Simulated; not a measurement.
Ideal-gas functions of `CC1=CS1` at 800 K and 1 bar, from a frequency run at PBE0-D4/def2-TZVP.

Molar mass 72.13 g/mol, point group Cs (symmetry number 1), electronic degeneracy 1, moments of inertia 33.29, 108.666, 138.823 u Å². Harmonic wavenumbers (cm⁻¹, unscaled): 189, 265, 301, 476, 679, 689, 911, 978, 1043, 1055, 1394, 1454, 1466, 1912, 3045, 3112, 3136, 3323.

Use S(trans) = R[1.5 ln M + 2.5 ln T − 1.1517]; rotational temperatures θ = 24.2544 K / I; S(rot) = R[ln(√π/σ · √(T³/θAθBθC)) + 1.5]; for each mode x = 1.438777 ν̃/T, S = R[x/(eˣ − 1) − ln(1 − e⁻ˣ)] and H = RT x/(eˣ − 1); 1 cm⁻¹ = 0.0119627 kJ/mol; R = 8.31446 J/(mol·K).

Task: By hand: the entropy, in J/(mol·K).

Result: Translation 182.7. Rotation: θ = 0.7286, 0.2232, 0.1747 K, giving 115.4. Vibration, mode by mode: 17.33, 14.55, 13.52, 9.86, 7.15, 7.04, 5.08, 4.61, 4.21, 4.13, 2.56, 2.35, 2.31, 1.22, 0.23, 0.20, 0.20, 0.15, in all 96.7. Electronic 0.0. Sum 394.8 J/(mol·K).

Task: By hand: H − E and G − E in kJ/mol, counted from the electronic energy.

Result: Zero-point energy ½ × 25428 × 0.0119627 = 152.1; thermal vibration 41.8; translation, rotation and pV give 4 RT = 26.6. H − E = 220.5 kJ/mol, and G − E = 220.5 − 800 × 394.8/1000 = -95.3 kJ/mol.

Vibration gives 24 % of the entropy.

Wall times of runs on this molecule (8 atoms): PBE0-D4/def2-TZVP relaxation, 21 s; PBE0-D4/def2-TZVP vibrational analysis, 80 s. They ran on 2 threads of Arm Neoverse V2. The hosts were shared, so the times are rough. The program was a development build.
